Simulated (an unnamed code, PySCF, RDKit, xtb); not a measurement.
**Which structure has the formula BOF?**

Only the formula BOF is given. Aim: find the structure of lowest free energy at 298.15 K, then its properties.

Plan: many cheap relaxations first (GFN2-xTB), then density-functional screening, relaxation at PBE0-D3(BJ)/def2-SVP, vibrations and a final energy. The numbers are computed, not measured.

3 further runs of the same task are left out: 3 set aside as unsound or not needed.

## 1. Possible bonding patterns

A program enumerates the bonding patterns with one Lewis structure each (two rings at most, one unusual centre or charged pair), with their diastereomers. O–O, O–halogen and N–halogen bonds and N–N–N chains are not drawn. That gives 1 candidate.

```tsv
label	SMILES	spin
c007	O=BF	singlet
```

Candidates are built by distance geometry, with a force field where one applies, in up to four conformers (letters a to d). 2 starts with atoms placed at random are added, to find patterns that the rules miss.

## 2. First filter: tight binding

All 3 starts are relaxed the same way. One of them, c796 (atoms placed at random), in full:

Input file start.xyz:

```xyz
3
c796
B      0.111110     0.047350     0.489110
F     -1.201080    -0.118580    -0.018580
O      0.535240    -1.381660    -0.077930
```

On the command line:

```
$ xtb start.xyz --gfn 2 --opt
```

What it wrote (excerpt; [...] marks lines left out):

```text
* xtb version 6.7.1
[...]
          :  # basis functions                  12          :
[...]
          :  # electrons                        16          :
[...]
          :  Hamiltonian                  GFN2-xTB          :
[...]
          :  net charge                          0          :
          :  unpaired electrons                  0          :
[...]
   *** convergence criteria satisfied after 14 iterations ***
[...]
   *** GEOMETRY OPTIMIZATION CONVERGED AFTER 12 ITERATIONS ***
[...]
   *** convergence criteria satisfied after 3 iterations ***
[...]
         ::                     SUMMARY                     ::
         :::::::::::::::::::::::::::::::::::::::::::::::::::::
         :: total energy             -10.123073466027 Eh    ::
         :: gradient norm              0.000278380379 Eh/a0 ::
         :: HOMO-LUMO gap              9.377071039985 eV    ::
         ::.................................................::
         :: SCC energy               -10.200730281602 Eh    ::
         :: -> isotropic ES            0.061129419296 Eh    ::
         :: -> anisotropic ES          0.001673477123 Eh    ::
         :: -> anisotropic XC         -0.003662008489 Eh    ::
         :: -> dispersion             -0.000626444861 Eh    ::
         :: repulsion energy           0.077656815575 Eh    ::
         :: add. restraining           0.000000000000 Eh    ::
         :: total charge               0.000000000000 e     ::
         :::::::::::::::::::::::::::::::::::::::::::::::::::::
[...]
         8        2.0000           -0.5223226             -14.2131 (HOMO)
         9                         -0.1777216              -4.8361 (LUMO)
[...]
     #   Z          covCN         q      C6AA      α(0)
     1   5          1.511     0.541    32.297    11.975
     2   9          0.722    -0.199    11.232     3.958
     3   8          0.789    -0.342    20.583     6.081
[...]
     #   Z sym  total        # sym  WBO       # sym  WBO       # sym  WBO
 ---------------------------------------------------------------------------
     1   5      3.368 --     3      2.222     2      1.146
     2   9      1.271 --     1      1.146     3      0.125
     3   8      2.347 --     1      2.222     2      0.125
 ---------------------------------------------------------------------------
[...]
molecular dipole:
                 x           y           z       tot (Debye)
 q only:       -0.233       0.166       0.006
   full:       -0.460       0.328       0.012       1.436
molecular quadrupole (traceless):
[...]
          | TOTAL ENERGY              -10.123073466027 Eh   |
          | GRADIENT NORM               0.000278380379 Eh/α |
          | HOMO-LUMO GAP               9.377071039985 eV   |
           -------------------------------------------------
[...]
```

## 3. The minima found

3 of the 3 relaxations converged; 2 ended on a minimum already found. 1 distinct structure remains:

```tsv
label	start	SMILES after	spin	energy (kcal/mol)
c007a	drawn and random	O=BF	singlet	0.0
```

## 4. Screening with a density functional

A choice of the minima (the low ones first, few conformers of a pattern, up to a cap) and the lowest that fell apart get a single point at r2SCAN-D4/def2-SVP on the tight-binding geometry, and one at HF/STO-3G for comparison. The lowest singlets are also tried as triplets at the same geometry (label ending in t). The first, c007a:

Input file input.yaml:

```yaml
crystal:
  periodic: [false, false, false]
  atoms:
    - {symbol: B, position_ang: [-0.864541, -2.908303, 0.523345]}
    - {symbol: F, position_ang: [0.105018, -2.801352, -0.308181]}
    - {symbol: O, position_ang: [-1.762941, -3.007366, 1.293701]}
basis:
  gaussian:
    orbitals: def2-SVP
hamiltonian:
  xc: {name: r2SCAN}
  dispersion: d4
scf:
  lower_state_search: "off"
```

On the command line:

```
$ dft run input.yaml --threads 1 --pin off --max-ram 2610MiB --events-out events.jsonl --progress --plain --runs-dir runs
```

What it wrote (excerpt; [...] marks lines left out):

```text
Warning: RAYON_NUM_THREADS=1 ignored (pool sized by the plan → 1); use --threads N
Functional definition: r2SCAN
  name "r2SCAN"
[...]
445 factors; their error is unknown
[...]
mean field -5435.51567225 eV, -199.7515166303 hartree, gradient 5.4e-6 eV, S^2 0.000000; 0 other end points of the search recorded, 0 dependent functions left out
reference -5435.51567885 eV, -199.7515168728 hartree; 11, 11 occupied and 31, 31 virtual orbitals, 445 factors
Total energy: -5435.52158991 eV, -199.7517341003 hartree
Checks for a lower state left out: stability, starts, cluster_reference, orbital_swaps, neighbouring_geometries, increment
```

Wall time 0.75 s (1 thread of Arm Neoverse V1, shared host).

Relative energies in kcal/mol, each column from its lowest structure that stays in one piece:

```tsv
label	SMILES	spin	GFN2-xTB	HF/STO-3G	r2SCAN-D4/def2-SVP
c007a	O=BF	singlet	0.0	0.0	0.0
c007at	O=BF	triplet	–	–	185.0
```

## 5. Relaxing the best candidates

2 candidates are relaxed at PBE0-D3(BJ)/def2-SVP (chosen among the lowest in one piece, with other spins of them). The first, c007a:

Input file job.py:

```python
# O=BF
from pyscf import gto, dft
from pyscf.geomopt.geometric_solver import kernel as optimise

mol = gto.Mole()
mol.atom = [
    ('B', (-0.864541, -2.908303, 0.523345)),
    ('F', (0.105018, -2.801352, -0.308181)),
    ('O', (-1.762941, -3.007366, 1.293701)),
]
mol.basis = 'def2-svp'
mol.verbose = 3
mol.charge = 0
mol.max_memory = 1860
mol.build()

ks = dft.RKS(mol, xc='pbe0')
ks = ks.density_fit(auxbasis='def2-universal-jkfit')
ks.conv_tol = 1e-10
ks.max_cycle = 100
ks.disp = 'd3bj'
ks.grids.level = 4
converged, mol_eq = optimise(ks, maxsteps=100, convergence_set='GAU_TIGHT')
print('converged:', converged)
print(mol_eq.tostring())

ks.reset(mol_eq)
mol = mol_eq
ks.kernel()
if not ks.converged:
    ks = ks.newton().run(ks.mo_coeff, ks.mo_occ)
e_tot = ks.e_tot
print('Final energy', e_tot)
```

On the command line:

```
$ OMP_NUM_THREADS=1 python job.py
```

What it wrote:

```text
#|     Arguments passed to driver run_optimizer():      |#
convergence_set           GAU_TIGHT
maxiter                   100
----------------------------------------------------------
Custom engine selected.
Bonds will be generated from interatomic distances less than 1.20 times sum of covalent radii
9 internal coordinates being used (instead of 9 Cartesians)
Internal coordinate system (atoms numbered from 1):
Distance 1-2
Distance 1-3
LinearAngleX 2-1-3
LinearAngleY 2-1-3
Translation-X 1-3
Translation-Y 1-3
Translation-Z 1-3
Rotation-A 1-3
Rotation-B 1-3
Rotation-C 1-3
> ===== Optimization Info: ====
> Job type: Energy minimization
> Maximum number of optimization cycles: 100
> Initial / maximum trust radius (Angstrom): 0.100 / 0.300
> Convergence Criteria:
> Will converge when all 5 criteria are reached:
>  |Delta-E| < 1.00e-06
>  RMS-Grad  < 1.00e-05
>  Max-Grad  < 1.50e-05
>  RMS-Disp  < 4.00e-05
>  Max-Disp  < 6.00e-05
> === End Optimization Info ===

Geometry optimization cycle 1
Cartesian coordinates (Angstrom)
 Atom        New coordinates             dX        dY        dZ
   B  -0.864541  -2.908303   0.523345    0.000000  0.000000  0.000000
   F   0.105018  -2.801352  -0.308181   -0.000000  0.000000  0.000000
   O  -1.762941  -3.007366   1.293701    0.000000  0.000000  0.000000

WARN: Mole.unit (angstrom) is changed to Bohr

converged SCF energy = -199.638453092535
--------------- DFRKS_Scanner gradients ---------------
         x                y                z
0 B    -0.0239565126    -0.0026446043     0.0205532508
1 F    -0.0014202668    -0.0001535543     0.0012350948
2 O     0.0253761258     0.0027990360    -0.0217739809
----------------------------------------------
cycle 1: E = -199.638453093  dE = -199.638  norm(grad) = 0.0461822
Step    0 : Gradient = 2.666e-02/3.355e-02 (rms/max) Energy = -199.6384530925
Hessian Eigenvalues: 5.00000e-02 5.00000e-02 5.00000e-02 ... 2.50000e-01 7.25232e-01 1.11311e+00

Geometry optimization cycle 2
Cartesian coordinates (Angstrom)
 Atom        New coordinates             dX        dY        dZ
   B  -0.860860  -2.907900   0.520040    0.003681  0.000403 -0.003305
   F   0.109473  -2.800915  -0.312699    0.004455  0.000437 -0.004518
   O  -1.771057  -3.008234   1.301068   -0.008116 -0.000868  0.007367
converged SCF energy = -199.638996078179
--------------- DFRKS_Scanner gradients ---------------
         x                y                z
0 B    -0.0024750945    -0.0002743942     0.0021318888
1 F     0.0003122947     0.0000367333    -0.0002493126
2 O     0.0021628329     0.0002387135    -0.0018699359
----------------------------------------------
cycle 2: E = -199.638996078  dE = -0.000542986  norm(grad) = 0.0043748
Step    1 : Displace = 7.865e-03/1.109e-02 (rms/max) Trust = 1.000e-01 (=) Grad = 2.526e-03/3.278e-03 (rms/max) E (change) = -199.6389960782 (-5.430e-04) Quality = 1.068
Hessian Eigenvalues: 4.99975e-02 5.00000e-02 5.00000e-02 ... 2.50000e-01 7.26761e-01 1.01735e+00

Geometry optimization cycle 3
Cartesian coordinates (Angstrom)
 Atom        New coordinates             dX        dY        dZ
   B  -0.860399  -2.907856   0.519503    0.000460  0.000043 -0.000537
   F   0.109381  -2.800980  -0.313400   -0.000093 -0.000065 -0.000701
   O  -1.771426  -3.008249   1.301867   -0.000369 -0.000015  0.000800
converged SCF energy = -199.639000534284
--------------- DFRKS_Scanner gradients ---------------
         x                y                z
0 B    -0.0002339751    -0.0000264433     0.0002070292
1 F     0.0001160438     0.0000145880    -0.0000797935
2 O     0.0001182708     0.0000129159    -0.0001147295
----------------------------------------------
cycle 3: E = -199.639000534  dE = -4.4561e-06  norm(grad) = 0.000381665
Step    2 : Displace = 6.446e-04/8.926e-04 (rms/max) Trust = 1.414e-01 (+) Grad = 2.204e-04/3.135e-04 (rms/max) E (change) = -199.6390005343 (-4.456e-06) Quality = 1.060
Hessian Eigenvalues: 4.96586e-02 5.00000e-02 5.00000e-02 ... 2.50000e-01 7.02813e-01 9.85029e-01

Geometry optimization cycle 4
Cartesian coordinates (Angstrom)
 Atom        New coordinates             dX        dY        dZ
   B  -0.860344  -2.907859   0.519317    0.000055 -0.000003 -0.000186
   F   0.109033  -2.801069  -0.313889   -0.000348 -0.000089 -0.000489
   O  -1.771145  -3.008194   1.302111    0.000281  0.000055  0.000244
converged SCF energy = -199.639000573478
--------------- DFRKS_Scanner gradients ---------------
         x                y                z
0 B    -0.0000088630    -0.0000011720     0.0000126588
1 F     0.0000285838     0.0000046449    -0.0000039597
2 O    -0.0000191565    -0.0000024328     0.0000037861
----------------------------------------------
cycle 4: E = -199.639000573  dE = -3.91946e-08  norm(grad) = 3.84927e-05
Step    3 : Displace = 5.204e-05/7.331e-05 (rms/max) Trust = 2.000e-01 (+) Grad = 2.222e-05/2.923e-05 (rms/max) E (change) = -199.6390005735 (-3.919e-08) Quality = 0.861
Hessian Eigenvalues: 2.65825e-02 5.00000e-02 5.00000e-02 ... 2.50000e-01 7.15896e-01 1.21192e+00

Geometry optimization cycle 5
Cartesian coordinates (Angstrom)
 Atom        New coordinates             dX        dY        dZ
   B  -0.860316  -2.907873   0.519048    0.000028 -0.000014 -0.000269
   F   0.108436  -2.801220  -0.314784   -0.000597 -0.000151 -0.000895
   O  -1.770607  -3.008093   1.302511    0.000538  0.000101  0.000400
converged SCF energy = -199.639000577382
--------------- DFRKS_Scanner gradients ---------------
         x                y                z
0 B     0.0001003282     0.0000113597    -0.0000824556
1 F    -0.0000298180    -0.0000021817     0.0000472322
2 O    -0.0000695551    -0.0000081836     0.0000476793
----------------------------------------------
cycle 5: E = -199.639000577  dE = -3.90332e-09  norm(grad) = 0.000165217
Step    4 : Displace = 3.129e-05/3.873e-05 (rms/max) Trust = 2.828e-01 (+) Grad = 9.539e-05/1.304e-04 (rms/max) E (change) = -199.6390005774 (-3.903e-09) Quality = 0.154
Poor-quality step dominated by net translation/rotation detected; will project out net forces and torques past this point.
Hessian Eigenvalues: 4.78084e-03 5.00000e-02 5.00000e-02 ... 2.50019e-01 8.73762e-01 1.70824e+00

Geometry optimization cycle 6
Cartesian coordinates (Angstrom)
 Atom        New coordinates             dX        dY        dZ
   B  -0.860312  -2.907892   0.518748    0.000005 -0.000019 -0.000300
   F   0.107726  -2.801396  -0.315879   -0.000710 -0.000176 -0.001095
   O  -1.769952  -3.007973   1.302989    0.000655  0.000120  0.000478
converged SCF energy = -199.639000582754
--------------- DFRKS_Scanner gradients ---------------
         x                y                z
0 B     0.0001312632     0.0000151885    -0.0001102805
1 F    -0.0000572031    -0.0000055908     0.0000718348
2 O    -0.0000726317    -0.0000086656     0.0000508666
----------------------------------------------
cycle 6: E = -199.639000583  dE = -5.37187e-09  norm(grad) = 0.000214532
Step    5 : Displace = 1.626e-05/2.280e-05 (rms/max) Trust = 1.564e-05 (-) Grad = 1.233e-04/1.744e-04 (rms/max) E (change) = -199.6390005828 (-5.372e-09) Quality = 0.118
Hessian Eigenvalues: 2.16369e-02 5.00000e-02 5.00000e-02 ... 2.50018e-01 8.86912e-01 1.20287e+00

Geometry optimization cycle 7
Cartesian coordinates (Angstrom)
 Atom        New coordinates             dX        dY        dZ
   B  -0.860321  -2.907893   0.518756   -0.000009 -0.000001  0.000008
   F   0.107731  -2.801395  -0.315884    0.000005  0.000001 -0.000004
   O  -1.769948  -3.007973   1.302986    0.000004  0.000000 -0.000003
converged SCF energy = -199.639000587725
--------------- DFRKS_Scanner gradients ---------------
         x                y                z
0 B     0.0000947747     0.0000111726    -0.0000787671
1 F    -0.0000430973    -0.0000040375     0.0000596697
2 O    -0.0000502506    -0.0000062038     0.0000315190
----------------------------------------------
cycle 7: E = -199.639000588  dE = -4.97192e-09  norm(grad) = 0.000155893
Step    6 : Displace = 8.529e-06/1.202e-05 (rms/max) Trust = 7.821e-06 (-) Grad = 8.927e-05/1.260e-04 (rms/max) E (change) = -199.6390005877 (-4.972e-09) Quality = 1.085
Hessian Eigenvalues: 2.16423e-02 5.00000e-02 5.00000e-02 ... 2.50017e-01 5.97906e-01 1.06644e+00

Geometry optimization cycle 8
Cartesian coordinates (Angstrom)
 Atom        New coordinates             dX        dY        dZ
   B  -0.860332  -2.907894   0.518765   -0.000011 -0.000001  0.000010
   F   0.107739  -2.801395  -0.315892    0.000008  0.000001 -0.000008
   O  -1.769946  -3.007972   1.302984    0.000003  0.000000 -0.000001
converged SCF energy = -199.639000591575
--------------- DFRKS_Scanner gradients ---------------
         x                y                z
0 B     0.0000518671     0.0000064356    -0.0000417288
1 F    -0.0000229118    -0.0000018095     0.0000422426
2 O    -0.0000275302    -0.0000036957     0.0000119084
----------------------------------------------
cycle 8: E = -199.639000592  dE = -3.84921e-09  norm(grad) = 8.77436e-05
Step    7 : Displace = 1.092e-05/1.459e-05 (rms/max) Trust = 1.106e-05 (+) Grad = 4.933e-05/6.915e-05 (rms/max) E (change) = -199.6390005916 (-3.849e-09) Quality = 0.924
Hessian Eigenvalues: 2.16412e-02 5.00000e-02 5.00000e-02 ... 2.50009e-01 5.86453e-01 1.09468e+00

Geometry optimization cycle 9
Cartesian coordinates (Angstrom)
 Atom        New coordinates             dX        dY        dZ
   B  -0.860345  -2.907896   0.518775   -0.000014 -0.000002  0.000010
   F   0.107739  -2.801397  -0.315927   -0.000000 -0.000002 -0.000036
   O  -1.769932  -3.007969   1.303000    0.000014  0.000003  0.000016
converged SCF energy = -199.639000593283
--------------- DFRKS_Scanner gradients ---------------
         x                y                z
0 B    -0.0000007033     0.0000005774     0.0000038019
1 F     0.0000080141     0.0000016229     0.0000154803
2 O    -0.0000058766    -0.0000012730    -0.0000068607
----------------------------------------------
cycle 9: E = -199.639000593  dE = -1.70792e-09  norm(grad) = 2.01248e-05
Step    8 : Displace = 1.633e-05/2.084e-05 (rms/max) Trust = 1.564e-05 (+) Grad = 1.659e-06/2.247e-06 (rms/max) E (change) = -199.6390005933 (-1.708e-09) Quality = 0.832
Hessian Eigenvalues: 2.16412e-02 5.00000e-02 5.00000e-02 ... 2.50009e-01 5.86453e-01 1.09468e+00
Converged! =D

converged: True
B          -0.86034511       -2.90789620        0.51877547
F           0.10773876       -2.80139663       -0.31592750
O          -1.76993187       -3.00796911        1.30300021
converged SCF energy = -199.639000593295
Final energy -199.63900059329498
```

Energy change by step (eV): 0.0000, -0.0148, -0.0149, -0.0149, -0.0149, -0.0149, -0.0149, -0.0149, -0.0149.

After the run. Bond lengths: B1–F2 1.283 Å, B1–O3 1.205 Å. Angles: F2–B1–O3 180.0°.

## 6. After refinement

```tsv
label	spin	r2SCAN-D4/def2-SVP (kcal/mol)	PBE0-D3(BJ)/def2-SVP, relaxed (kcal/mol)
c007a	singlet	0.0	0.0
c007at	triplet	185.0	95.5
```

c007a: Bond lengths: B1–F2 1.283 Å, B1–O3 1.205 Å. Angles: F2–B1–O3 180.0°.

c007at: Bond lengths: B1–F2 1.312 Å, B1–O3 1.368 Å. Angles: F2–B1–O3 114.6°.

## 7. Vibrations and thermal terms

The lowest few in one piece go on as finalists. Harmonic vibrations at PBE0-D3(BJ)/def2-SVP test each finalist and give the zero-point energy and the thermal terms. The first, c007a:

Input file input.yaml:

```yaml
basis:
  gaussian: {orbitals: def2-SVP}
crystal:
  periodic: [false, false, false]
  atoms:
    - symbol: B
      position_ang: [0.000000, 0.000000, -0.025844]
    - symbol: F
      position_ang: [0.000000, 0.000000, 1.256832]
    - symbol: O
      position_ang: [0.000000, 0.000000, -1.230988]
phonons: {}
scf: {lower_state_search: off}
magnetization: {spin_polarized: false}
hamiltonian: {xc: {name: PBE0}, dispersion: d3bj}
```

On the command line:

```
$ dft run input.yaml --threads 1 --pin off --max-ram 2610MiB --events-out events.jsonl --progress --plain --runs-dir runs
```

What it wrote (excerpt; [...] marks lines left out):

```text
Warning: RAYON_NUM_THREADS=1 ignored (pool sized by the plan → 1); use --threads N
Functional definition: PBE0
  name "PBE0"
[...]
441 factors; integrals over basis functions are off by at most 5.3e-4 eV
[...]
mean field -5432.43487232 eV, -199.6382993213 hartree, gradient 2.0e-6 eV, S^2 0.000000; 0 other end points of the search recorded, 0 dependent functions left out
[...]
reference -5432.43488869 eV, -199.6382999227 hartree; 11, 11 occupied and 31, 31 virtual orbitals, 441 factors
[...]
441 factors; integrals over basis functions are off by at most 5.3e-4 eV
[...]
mean field -5432.43484853 eV, -199.6382984469 hartree, gradient 1.1e-6 eV, S^2 0.000000; 0 other end points of the search recorded, 0 dependent functions left out
[...]
reference -5432.43486489 eV, -199.6382990483 hartree; 11, 11 occupied and 31, 31 virtual orbitals, 441 factors
[...]
441 factors; integrals over basis functions are off by at most 5.3e-4 eV
[...]
reference -5432.43459820 eV, -199.6382892474 hartree; 11, 11 occupied and 31, 31 virtual orbitals, 441 factors
[...]
441 factors; integrals over basis functions are off by at most 5.3e-4 eV
mean field -5432.43458285 eV, -199.6382886833 hartree, gradient 6.1e-7 eV, S^2 0.000000; 0 other end points of the search recorded, 0 dependent functions left out
[...]
reference -5432.43459921 eV, -199.6382892847 hartree; 11, 11 occupied and 31, 31 virtual orbitals, 441 factors
Total energy: -5432.45436240 eV, -199.6390155684 hartree
Atom 0 at     0.000000     0.000000    -0.025844 Å, force     0.000000     0.000000    -0.000628 eV/Å
Atom 1 at     0.000000     0.000000     1.256832 Å, force    -0.000000    -0.000000    -0.000779 eV/Å
Atom 2 at     0.000000     0.000000    -1.230988 Å, force    -0.000000    -0.000000     0.001408 eV/Å
Dipole moment:    -0.000000    -0.000000     0.410809 e Å
Vibrations: 501.53 501.53 1033.59 2202.48 cm⁻¹, zero-point energy 0.262793 eV
Checks for a lower state left out: stability, starts, cluster_reference, orbital_swaps, neighbouring_geometries, increment
```

Run time: 8.1 s. Hardware: 1 thread of Arm Neoverse V1, shared host.

## 8. Zero-point energy and free-energy terms

At 298.15 K and 1 atm, ideal gas, rigid rotor and harmonic oscillator:

```tsv
label	SMILES	spin	point group	lowest mode (cm⁻¹)	zero-point (kcal/mol)	G − E (kcal/mol)
c007a	O=BF	singlet	C∞v	502	6.1	-7.6
c007at	O=BF	triplet	Cs	454	4.3	-11.3
```

[end of part 1 of 2]
